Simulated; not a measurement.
in.yaml

```yaml
crystal:
  periodic: [false, false, false]
  atoms:
    - {symbol: Si, position_ang: [0.000000, 0.000000, 0.529889]}
    - {symbol: C, position_ang: [0.000000, 0.000000, -1.168891]}
    - {symbol: H, position_ang: [0.000000, 1.244456, 1.327628]}
    - {symbol: H, position_ang: [0.000000, -1.244456, 1.327628]}
    - {symbol: H, position_ang: [0.000000, 0.917470, -1.745809]}
    - {symbol: H, position_ang: [0.000000, -0.917470, -1.745809]}
basis:
  gaussian: {orbitals: STO-3G}
correlation: {method: sc_nevpt2, electrons: outside_noble_gas, active_space: {window: {electrons: 2, orbitals: 2}, states: [{multiplicity: 1, irrep: Sigma, weights: [1]}]}}
```

```sh
$ dft run in.yaml --threads 1 --pin off --events-out ev --progress --plain --max-ram 2393MiB
```

**Question.** What does the program do with this input?

**Answer.** Stopped by an error. The input was made wrong on purpose (irrep not in the group), so the run isn't a sound calculation of what was asked.
```
307 factors; integrals over basis functions are off by at most 2.6e-8 eV
mean field evaluation 1: about -8848.8202 eV, gradient 1.5e1 eV
mean field evaluation 2: about -8848.8346 eV, gradient 1.5e1 eV
mean field evaluation 4: about -8849.6586 eV, gradient 1.2e0 eV
mean field evaluation 8: about -8849.6681 eV, gradient 1.4e-2 eV
mean field -8849.66813376 eV, -325.2193053953 hartree, gradient 4.7e-7 eV, S^2 0.000000; 0 other end points of the search recorded, 0 dependent functions left out; unrestricted orbitals would lower it
reference -8849.66813376 eV, -325.2193053953 hartree; 12, 12 occupied and 6, 6 virtual orbitals, 307 factors
Error: the irrep Sigma is not accepted for these orbitals, which take A1, B1, B2, A2, or 1 to 4
```

The calculation behind this (6 atoms in its input) lasted 0.09 s of wall time on one thread of Arm Neoverse V1. The host was shared with other jobs. The program was a development build.
